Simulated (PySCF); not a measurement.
# Cl2 (chlorine): BHLYP/aug-cc-pVTZ

Aim: the energy change on altering one bond length of Cl2 (chlorine) at BHLYP/aug-cc-pVTZ, from 2 runs. The job is set up through a Python script.

The results are computed with PySCF 2.14.0.

2 further runs of the same task are left out: 2 set aside as unsound or not needed. Runs told in other sessions of the task aren't counted.

## Step 1: Starting point

Cl2 has 2 atoms, charge 0, and is taken as a singlet. As SMILES, `ClCl`. Geometry: relaxed at GFN2-xTB.

Bond lengths: Cl1–Cl2 2.016 Å.

## Step 2: The energy at BHLYP/aug-cc-pVTZ

Contents of input.xyz:

```xyz
2

Cl     0.859850    -0.286310     0.440860
Cl    -0.859850     0.286310    -0.440860
```

Contents of input.py:

```python
# ClCl
from pyscf import gto, dft

system = gto.M(
    atom='input.xyz',
    max_memory=1860,
    basis='aug-cc-pvtz',
    charge=0,
    spin=0,
    verbose=3,
)

mf = dft.RKS(system)
mf.xc = 'bhandhlyp'
mf.conv_tol = 1e-10
mf.grids.level = 5
mf.kernel()
if not mf.converged:
    mf = mf.newton().run(mf.mo_coeff, mf.mo_occ)

energy = mf.e_tot
print('E = %.10f Eh' % energy)
```

Command:

```bash
$ OMP_NUM_THREADS=1 python input.py
```

Standard output:

```text
converged SCF energy = -920.403775999349
E = -920.4037759993 Eh
```

Run time: 7.8 s. Hardware: 1 thread of Intel Xeon Platinum 8259CL at 2.50GHz (Skylake/Cascade Lake), shared host; peak memory 0.47 GiB.

## Step 3: The distorted shape, same level

Contents of input.py:

```python
from pyscf import gto, dft

mol = gto.Mole()
mol.atom = '''
Cl       1.117844      -0.372216       0.573138
Cl      -0.859850       0.286310      -0.440860
'''
mol.charge = 0
mol.verbose = 3
mol.spin = 0
mol.basis = 'aug-cc-pvtz'
mol.max_memory = 1860
mol.build()

mf = dft.RKS(mol)
mf.xc = 'bhandhlyp'
mf.grids.level = 5
mf.conv_tol = 1e-10
mf.kernel()
if not mf.converged:
    mf = mf.newton().run(mf.mo_coeff, mf.mo_occ)

etot = mf.e_tot
print(f'total energy: {etot:.8f} hartree')
```

Command:

```bash
$ OMP_NUM_THREADS=1 python input.py
```

Standard output:

```text
converged SCF energy = -920.377790450484
total energy: -920.37779045 hartree
```

It took 7.8 s on 1 thread of Intel Xeon Platinum 8259CL at 2.50GHz (Skylake/Cascade Lake), shared host; peak memory 0.47 GiB.

## Step 4: Outcome

At BHLYP/aug-cc-pVTZ:

```
                                                           quantity          value
                                          first shape: total energy  -920.40378 Eh
                                         first shape: dipole moment         0.00 D
                                           first shape: HOMO energy      -10.10 eV
                                           first shape: LUMO energy       -2.23 eV
                                         first shape: HOMO–LUMO gap        7.87 eV
                                      distorted shape: total energy  -920.37779 Eh
                                     distorted shape: dipole moment         0.00 D
                                       distorted shape: HOMO energy      -10.69 eV
                                       distorted shape: LUMO energy       -4.37 eV
                                     distorted shape: HOMO–LUMO gap        6.32 eV
energy change with the Cl1–Cl2 bond stretched from 2.016 to 2.318 Å       0.707 eV
```

With the Cl1–Cl2 bond stretched from 2.016 to 2.318 Å the energy rises by 0.71 eV (68.2 kJ/mol). The first shape isn't relaxed at this level, so the change isn't measured from a minimum.
